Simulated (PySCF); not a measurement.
# C₃H₅FO₂: core binding energies at several levels of theory, part 2 of 4

PySCF 2.14.0. Atoms count from 0.

### Step 5. Core holes by ΔSCF: PBE0, X2C

The job: settings as JSON, then the geometry in Å.

```
{"job": {"kind": "xps", "xc": "PBE0"}, "charge": 0, "multiplicity": 1}
C      1.634318     0.718636    -0.204278
O      0.358481     0.743386     0.391399
C     -0.326990    -0.417248     0.268958
O     -0.999174    -0.654498    -0.970012
C     -1.770883    -0.384364     0.139784
F     -2.507309    -1.409719     0.601507
H      2.114091     1.682286     0.008647
H      1.564755     0.583331    -1.296914
H      2.259480    -0.091256     0.215203
H      0.164020    -1.314295     0.678803
H     -2.337078     0.556081     0.143520
```

With the program's defaults for keys left out, this is: delta-SCF UKS PBE0, pcX-2 on the ionised atom, pcseg-1 elsewhere, spin-free X2C.

What it wrote:

```text
ground state, core basis on atom 0 (C), 140 functions
  cycle   1  E = -367.23733548  |g| = 7.62e-01
  cycle   2  E = -367.10741358  |g| = 1.15e+00
  cycle   3  E = -367.34197343  |g| = 8.67e-02
  cycle   4  E = -367.34269422  |g| = 6.16e-02
  cycle   5  E = -367.34336766  |g| = 6.74e-03
  cycle   6  E = -367.34337571  |g| = 2.25e-03
  cycle   7  E = -367.34337582  |g| = 6.00e-04
  cycle   8  E = -367.34337694  |g| = 1.43e-04
  E(ground) = -367.34317246 Eh
hole in C 1s of atom 0
  cycle   1  E = -356.06409370  |g| = 1.50e+00
  cycle   2  E = -355.30729325  |g| = 1.86e+00
  cycle   3  E = -356.54584447  |g| = 3.68e-01
  cycle   4  E = -356.58979445  |g| = 1.93e-01
  cycle   5  E = -356.60185961  |g| = 7.48e-02
  cycle   6  E = -356.60382931  |g| = 1.95e-02
  cycle   7  E = -356.60397946  |g| = 5.61e-03
  cycle   8  E = -356.60399344  |g| = 2.35e-03
  cycle   9  E = -356.60399851  |g| = 7.48e-04
  cycle  10  E = -356.60399893  |g| = 3.42e-04
  E(ion) = -356.60383479 Eh   <S^2> = 0.7652   hole on atom = 1.000   binding energy = 292.232 eV
ground state, core basis on atom 1 (O), 140 functions
  cycle   1  E = -367.37230773  |g| = 9.07e-02
  cycle   2  E = -367.37219988  |g| = 3.61e-02
  cycle   3  E = -367.37214948  |g| = 4.03e-02
  cycle   4  E = -367.37242029  |g| = 3.83e-03
  cycle   5  E = -367.37242292  |g| = 6.92e-04
  cycle   6  E = -367.37242285  |g| = 1.76e-04
  E(ground) = -367.37215320 Eh
hole in O 1s of atom 1
  cycle   1  E = -346.76214900  |g| = 2.23e+00
  cycle   2  E = -346.33515577  |g| = 2.19e+00
  cycle   3  E = -347.49070502  |g| = 4.85e-01
  cycle   4  E = -347.52078333  |g| = 3.72e-01
  cycle   5  E = -347.57211788  |g| = 5.16e-02
  cycle   6  E = -347.57293893  |g| = 1.83e-02
  cycle   7  E = -347.57305673  |g| = 4.15e-03
  cycle   8  E = -347.57306233  |g| = 1.56e-03
  cycle   9  E = -347.57306387  |g| = 4.98e-04
  E(ion) = -347.57278710 Eh   <S^2> = 0.7584   hole on atom = 1.000   binding energy = 538.768 eV
ground state, core basis on atom 2 (C), 140 functions
  cycle   1  E = -367.34890005  |g| = 7.92e-02
  cycle   2  E = -367.34833114  |g| = 7.91e-02
  cycle   3  E = -367.34936204  |g| = 2.10e-02
  cycle   4  E = -367.34943172  |g| = 6.57e-03
  cycle   5  E = -367.34944067  |g| = 9.69e-04
  cycle   6  E = -367.34944051  |g| = 2.19e-04
  E(ground) = -367.34935003 Eh
hole in C 1s of atom 2
  cycle   1  E = -356.01444977  |g| = 1.52e+00
  cycle   2  E = -355.25462710  |g| = 1.97e+00
  cycle   3  E = -356.49782064  |g| = 4.08e-01
  cycle   4  E = -356.53990477  |g| = 2.27e-01
  cycle   5  E = -356.55738874  |g| = 6.11e-02
  cycle   6  E = -356.55865734  |g| = 2.30e-02
  cycle   7  E = -356.55885230  |g| = 5.19e-03
  cycle   8  E = -356.55886923  |g| = 2.05e-03
  cycle   9  E = -356.55887549  |g| = 7.35e-04
  cycle  10  E = -356.55887665  |g| = 2.11e-04
  E(ion) = -356.55878122 Eh   <S^2> = 0.7675   hole on atom = 1.000   binding energy = 293.626 eV
ground state, core basis on atom 3 (O), 140 functions
  cycle   1  E = -367.37269787  |g| = 9.27e-02
  cycle   2  E = -367.37244957  |g| = 4.96e-02
  cycle   3  E = -367.37246440  |g| = 4.94e-02
  cycle   4  E = -367.37287693  |g| = 4.73e-03
  cycle   5  E = -367.37288184  |g| = 6.84e-04
  cycle   6  E = -367.37288161  |g| = 1.74e-04
  E(ground) = -367.37288280 Eh
hole in O 1s of atom 3
  cycle   1  E = -346.76368110  |g| = 2.23e+00
  cycle   2  E = -346.15626752  |g| = 2.32e+00
  cycle   3  E = -347.48348425  |g| = 5.54e-01
  cycle   4  E = -347.54237882  |g| = 3.52e-01
  cycle   5  E = -347.58535097  |g| = 5.51e-02
  cycle   6  E = -347.58630420  |g| = 1.43e-02
  cycle   7  E = -347.58637105  |g| = 4.90e-03
  cycle   8  E = -347.58637905  |g| = 1.77e-03
  cycle   9  E = -347.58638123  |g| = 4.55e-04
  E(ion) = -347.58633397 Eh   <S^2> = 0.7609   hole on atom = 1.000   binding energy = 538.419 eV
ground state, core basis on atom 4 (C), 140 functions
  cycle   1  E = -367.34999785  |g| = 8.29e-02
  cycle   2  E = -367.34886967  |g| = 9.92e-02
  cycle   3  E = -367.35054042  |g| = 2.33e-02
  cycle   4  E = -367.35062802  |g| = 8.22e-03
  cycle   5  E = -367.35064012  |g| = 5.14e-04
  cycle   6  E = -367.35064133  |g| = 1.90e-04
  E(ground) = -367.35054154 Eh
hole in C 1s of atom 4
  cycle   1  E = -355.99386733  |g| = 1.51e+00
  cycle   2  E = -354.53011216  |g| = 2.23e+00
  cycle   3  E = -356.38933357  |g| = 5.84e-01
  cycle   4  E = -356.49896772  |g| = 3.01e-01
  cycle   5  E = -356.52906712  |g| = 8.25e-02
  cycle   6  E = -356.53111419  |g| = 3.57e-02
  cycle   7  E = -356.53158833  |g| = 1.25e-02
  cycle   8  E = -356.53165345  |g| = 4.14e-03
  cycle   9  E = -356.53166885  |g| = 1.27e-03
  cycle  10  E = -356.53167059  |g| = 6.17e-04
  cycle  11  E = -356.53167100  |g| = 3.53e-04
  E(ion) = -356.53154365 Eh   <S^2> = 0.7666   hole on atom = 1.000   binding energy = 294.400 eV
ground state, core basis on atom 5 (F), 140 functions
  cycle   1  E = -367.39330281  |g| = 1.12e-01
  cycle   2  E = -367.39307457  |g| = 5.51e-02
  cycle   3  E = -367.39316677  |g| = 4.97e-02
  cycle   4  E = -367.39352127  |g| = 4.84e-03
  cycle   5  E = -367.39352776  |g| = 8.84e-04
  cycle   6  E = -367.39352640  |g| = 1.83e-04
  E(ground) = -367.39354338 Eh
hole in F 1s of atom 5
  cycle   1  E = -341.05522367  |g| = 2.59e+00
  cycle   2  E = -340.99981118  |g| = 2.11e+00
  cycle   3  E = -341.83947625  |g| = 5.56e-01
  cycle   4  E = -341.87716265  |g| = 4.42e-01
  cycle   5  E = -341.94937003  |g| = 5.50e-02
  cycle   6  E = -341.95030902  |g| = 2.66e-02
  cycle   7  E = -341.95058763  |g| = 5.10e-03
  cycle   8  E = -341.95059760  |g| = 1.42e-03
  cycle   9  E = -341.95059824  |g| = 4.36e-04
  E(ion) = -341.95054787 Eh   <S^2> = 0.7557   hole on atom = 1.000   binding energy = 692.339 eV
```

Wall time 36 s (1 thread of Arm Neoverse V1, shared host); peak memory 0.53 GiB.

Binding energies by hole, beside the orbital energy of the ground state; the difference holds orbital relaxation and, for a density functional, its self-interaction error:

```tsv
hole	stands for	environment	ΔSCF (eV)	−ε (eV)	⟨S²⟩
C1s on C0	C0	methyl carbon bonded to O	292.23	280.0	0.765
O1s on O1	O1	ether oxygen	538.77	524.0	0.758
C1s on C2	C2	epoxide ring carbon	293.63	281.5	0.768
O1s on O3	O3	ether oxygen	538.42	524.0	0.761
C1s on C4	C4	three-membered-ring carbon bearing a halogen	294.40	282.1	0.767
F1s on F5	F5	fluorine on an sp3 carbon	692.34	674.9	0.756
```

### Step 6. Core-electron binding energies: PBE, X2C

Same as in step 5 but for these lines:

```diff
@@ -1,2 +1,2 @@
-{"job": {"kind": "xps", "xc": "PBE0"}, "charge": 0, "multiplicity": 1}
+{"job": {"kind": "xps", "xc": "PBE"}, "charge": 0, "multiplicity": 1}
 C      1.634318     0.718636    -0.204278
```

Level: delta-SCF UKS PBE, pcX-2 on the ionised atom, pcseg-1 elsewhere, spin-free X2C.

What it wrote:

```text
ground state, core basis on atom 0 (C), 140 functions
  cycle   1  E = -367.22391426  |g| = 8.04e-01
  cycle   2  E = -366.85969084  |g| = 1.61e+00
  cycle   3  E = -367.33719214  |g| = 1.77e-01
  cycle   4  E = -367.34141235  |g| = 1.04e-01
  cycle   5  E = -367.34324863  |g| = 2.49e-02
  cycle   6  E = -367.34336459  |g| = 7.99e-03
  cycle   7  E = -367.34337435  |g| = 2.62e-03
  cycle   8  E = -367.34337623  |g| = 4.32e-04
  E(ground) = -367.34306655 Eh
hole in C 1s of atom 0
  cycle   1  E = -356.07916787  |g| = 1.51e+00
  cycle   2  E = -353.56051749  |g| = 2.63e+00
  cycle   3  E = -356.29846340  |g| = 8.89e-01
  cycle   4  E = -356.52417431  |g| = 5.16e-01
  cycle   5  E = -356.60510085  |g| = 2.07e-01
  cycle   6  E = -356.61794141  |g| = 9.75e-02
  cycle   7  E = -356.62114658  |g| = 2.66e-02
  cycle   8  E = -356.62142888  |g| = 3.51e-03
  cycle   9  E = -356.62143393  |g| = 7.21e-04
  cycle  10  E = -356.62143519  |g| = 3.15e-04
  E(ion) = -356.62117522 Eh   <S^2> = 0.7625   hole on atom = 1.000   binding energy = 291.758 eV
ground state, core basis on atom 1 (O), 140 functions
  cycle   1  E = -367.37123914  |g| = 1.13e-01
  cycle   2  E = -367.37078174  |g| = 5.94e-02
  cycle   3  E = -367.37023910  |g| = 8.17e-02
  cycle   4  E = -367.37136650  |g| = 1.02e-02
  cycle   5  E = -367.37138576  |g| = 1.56e-03
  cycle   6  E = -367.37138677  |g| = 4.63e-04
  E(ground) = -367.37100405 Eh
hole in O 1s of atom 1
  cycle   1  E = -346.77164705  |g| = 2.25e+00
  cycle   2  E = -345.38346546  |g| = 2.79e+00
  cycle   3  E = -347.27082281  |g| = 8.89e-01
  cycle   4  E = -347.37627810  |g| = 7.37e-01
  cycle   5  E = -347.57494852  |g| = 1.55e-01
  cycle   6  E = -347.58135615  |g| = 8.63e-02
  cycle   7  E = -347.58391816  |g| = 1.61e-02
  cycle   8  E = -347.58399561  |g| = 6.44e-03
  cycle   9  E = -347.58401243  |g| = 1.35e-03
  cycle  10  E = -347.58401398  |g| = 2.97e-04
  E(ion) = -347.58363748 Eh   <S^2> = 0.7568   hole on atom = 1.000   binding energy = 538.442 eV
ground state, core basis on atom 2 (C), 140 functions
  cycle   1  E = -367.34754834  |g| = 9.14e-02
  cycle   2  E = -367.34596342  |g| = 1.10e-01
  cycle   3  E = -367.34787164  |g| = 3.88e-02
  cycle   4  E = -367.34809125  |g| = 1.62e-02
  cycle   5  E = -367.34814176  |g| = 2.69e-03
  cycle   6  E = -367.34814404  |g| = 6.12e-04
  cycle   7  E = -367.34814392  |g| = 1.55e-04
  E(ground) = -367.34799859 Eh
hole in C 1s of atom 2
  cycle   1  E = -356.03306170  |g| = 1.53e+00
  cycle   2  E = -354.23640662  |g| = 2.59e+00
  cycle   3  E = -356.48165392  |g| = 5.11e-01
  cycle   4  E = -356.52801571  |g| = 3.80e-01
  cycle   5  E = -356.57290844  |g| = 1.26e-01
  cycle   6  E = -356.57767768  |g| = 6.39e-02
  cycle   7  E = -356.57918100  |g| = 1.27e-02
  cycle   8  E = -356.57924660  |g| = 2.93e-03
  cycle   9  E = -356.57925056  |g| = 1.65e-03
  cycle  10  E = -356.57925044  |g| = 4.99e-04
  E(ion) = -356.57911144 Eh   <S^2> = 0.7630   hole on atom = 1.000   binding energy = 293.036 eV
ground state, core basis on atom 3 (O), 140 functions
  cycle   1  E = -367.37142613  |g| = 1.15e-01
  cycle   2  E = -367.37052067  |g| = 8.03e-02
  cycle   3  E = -367.37008194  |g| = 9.51e-02
  cycle   4  E = -367.37162975  |g| = 1.30e-02
  cycle   5  E = -367.37166033  |g| = 1.54e-03
  cycle   6  E = -367.37166173  |g| = 5.21e-04
  cycle   7  E = -367.37166127  |g| = 9.65e-05
  E(ground) = -367.37162000 Eh
hole in O 1s of atom 3
  cycle   1  E = -346.77402608  |g| = 2.25e+00
  cycle   2  E = -345.11810401  |g| = 2.91e+00
  cycle   3  E = -347.26409914  |g| = 9.50e-01
  cycle   4  E = -347.45047106  |g| = 6.47e-01
  cycle   5  E = -347.59234490  |g| = 1.26e-01
  cycle   6  E = -347.59676501  |g| = 5.46e-02
  cycle   7  E = -347.59773264  |g| = 1.53e-02
  cycle   8  E = -347.59780685  |g| = 4.47e-03
  cycle   9  E = -347.59781514  |g| = 8.14e-04
  cycle  10  E = -347.59781473  |g| = 3.27e-04
  E(ion) = -347.59770896 Eh   <S^2> = 0.7587   hole on atom = 1.000   binding energy = 538.076 eV
ground state, core basis on atom 4 (C), 140 functions
  cycle   1  E = -367.34879294  |g| = 9.47e-02
  cycle   2  E = -367.34599443  |g| = 1.39e-01
  cycle   3  E = -367.34911977  |g| = 4.40e-02
  cycle   4  E = -367.34939681  |g| = 2.17e-02
  cycle   5  E = -367.34948145  |g| = 1.43e-03
  cycle   6  E = -367.34948290  |g| = 5.35e-04
  cycle   7  E = -367.34948476  |g| = 9.67e-05
  E(ground) = -367.34934703 Eh
hole in C 1s of atom 4
  cycle   1  E = -356.01301372  |g| = 1.52e+00
  cycle   2  E = -351.33845001  |g| = 3.27e+00
  cycle   3  E = -356.03966048  |g| = 1.11e+00
  cycle   4  E = -356.44102221  |g| = 5.63e-01
  cycle   5  E = -356.53948353  |g| = 1.88e-01
  cycle   6  E = -356.54818501  |g| = 1.03e-01
  cycle   7  E = -356.55168383  |g| = 4.15e-02
  cycle   8  E = -356.55232712  |g| = 8.14e-03
  cycle   9  E = -356.55234757  |g| = 4.18e-03
  cycle  10  E = -356.55235482  |g| = 7.57e-04
  cycle  11  E = -356.55235492  |g| = 2.31e-04
  E(ion) = -356.55217355 Eh   <S^2> = 0.7625   hole on atom = 1.000   binding energy = 293.806 eV
ground state, core basis on atom 5 (F), 140 functions
  cycle   1  E = -367.39248850  |g| = 1.40e-01
  cycle   2  E = -367.39154752  |g| = 9.14e-02
  cycle   3  E = -367.39144530  |g| = 9.52e-02
  cycle   4  E = -367.39276399  |g| = 1.42e-02
  cycle   5  E = -367.39280171  |g| = 1.64e-03
  cycle   6  E = -367.39280091  |g| = 5.59e-04
  cycle   7  E = -367.39280072  |g| = 1.49e-04
  E(ground) = -367.39279781 Eh
hole in F 1s of atom 5
  cycle   1  E = -341.06228793  |g| = 2.61e+00
  cycle   2  E = -338.90102269  |g| = 2.90e+00
  cycle   3  E = -341.00988371  |g| = 1.42e+00
  cycle   4  E = -341.90835369  |g| = 4.08e-01
  cycle   5  E = -341.92882598  |g| = 2.95e-01
  cycle   6  E = -341.95442846  |g| = 1.38e-01
  cycle   7  E = -341.96107848  |g| = 3.52e-02
  cycle   8  E = -341.96155082  |g| = 5.67e-03
  cycle   9  E = -341.96156273  |g| = 2.61e-03
  cycle  10  E = -341.96156520  |g| = 4.88e-04
  E(ion) = -341.96146959 Eh   <S^2> = 0.7546   hole on atom = 1.000   binding energy = 692.022 eV
```

Run time: 20 s. Hardware: 1 thread of Arm Neoverse V1, shared host; peak memory 0.53 GiB.

The holes in one table. −ε is the ground-state orbital energy:

```tsv
hole	stands for	environment	ΔSCF (eV)	−ε (eV)	⟨S²⟩
C1s on C0	C0	methyl carbon bonded to O	291.76	270.6	0.763
O1s on O1	O1	ether oxygen	538.44	511.5	0.757
C1s on C2	C2	epoxide ring carbon	293.04	272.0	0.763
O1s on O3	O3	ether oxygen	538.08	511.5	0.759
C1s on C4	C4	three-membered-ring carbon bearing a halogen	293.81	272.6	0.763
F1s on F5	F5	fluorine on an sp3 carbon	692.02	660.9	0.755
```

[end of part 2 of 4]
